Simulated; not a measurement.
**C3H6O3 (1,3,5-trioxane): from total energies to a heat of formation**

C3H6O3 has 12 atoms, charge 0, and is taken as a singlet. As SMILES, `C1OCOCO1`. The coordinates come from a PBE0-D4/def2-TZVP relaxation. The six-membered ring is boat-like, not the chair, which as a rule lies lower.

```xyz
12

C    -0.9086   -0.6031    0.7768
O     0.2827   -0.2524    1.4369
C     1.1744    0.3671    0.5430
O     1.0159   -0.1472   -0.7476
C    -0.2379    0.2144   -1.2669
O    -1.1946    0.3098   -0.2431
H    -0.8231   -1.6196    0.3652
H    -1.7208   -0.5566    1.5017
H     2.1890    0.1398    0.8690
H     1.0090    1.4546    0.5427
H    -0.5015   -0.5619   -1.9955
H    -0.2074    1.1996   -1.7482
```

Total energies at B3LYP/6-31G* (spherical functions); the atoms run unrestricted:

| species | state | energy (Eh) |
| --- | --- | --- |
| C3H6O3 | singlet | -343.552037 |
| C | triplet | -37.844694 |
| O | triplet | -75.059404 |
| H | doublet | -0.500273 |

Harmonic wavenumbers at PBE0-D4/def2-TZVP, in cm⁻¹: 128, 304, 331, 546, 561, 764, 963, 979, 1008, 1009, 1118, 1170, 1172, 1201, 1206, 1264, 1292, 1314, 1409, 1447, 1447, 1521, 1526, 1535, 2995, 2997, 3020, 3067, 3134, 3136.

Measured heats of formation of the gaseous atoms at 298.15 K, in kJ/mol: C 716.9, O 249.2, H 218.0. Spin-orbit lowering of the atoms at 298 K (mean of the ground term's levels less their thermal mean, from spectra), in kJ/mol: C 0.02, O 0.40. Take 1 Eh = 2625.50 kJ/mol, 1 cm⁻¹ = 0.0119627 kJ/mol, RT = 2.479 kJ/mol.

What heat of formation follows?


1. Electronic atomisation energy: 3 × (-37.844694) + 3 × (-75.059404) + 6 × (-0.500273) − (-343.552037) = 1.838105 Eh = 4825.9 kJ/mol.
2. Zero-point energy: half the sum of the wavenumbers, 21782 cm⁻¹ = 260.6 kJ/mol.
3. Thermal vibrational enthalpy, Σ hcν̃/(exp(hcν̃/kT) − 1): 5.9 kJ/mol. Translation, rotation and pV of a non-linear molecule: 4 RT = 9.9 kJ/mol.
4. The 12 free atoms carry 5/2 RT each: 74.4 kJ/mol.
5. Spin-orbit coupling lowers the free atoms by 3 × 0.02 + 3 × 0.40 = 1.3 kJ/mol.
6. Atomisation enthalpy at 298 K: 4825.9 − 1.3 − 260.6 − 5.9 − 9.9 + 74.4 = 4622.6 kJ/mol.
7. Sum of the atoms' heats of formation: 4206.3 kJ/mol. Heat of formation: 4206.3 − 4622.6 = -416.3 kJ/mol.

No measured value is set beside it here. Anharmonicity and any spin-orbit splitting of the molecule are left out.

Cost: 5 timed runs behind this needed 0.08 s to 3.8 min of wall time each (median 0.18 s), on 1 to 4 threads of Intel Xeon 6975P-C (Granite Rapids), where recorded. For example: PBE0-D4/def2-TZVP vibrational analysis, 3.8 min on 4 threads. Some hosts were shared, so the times are rough. The program was a development build.
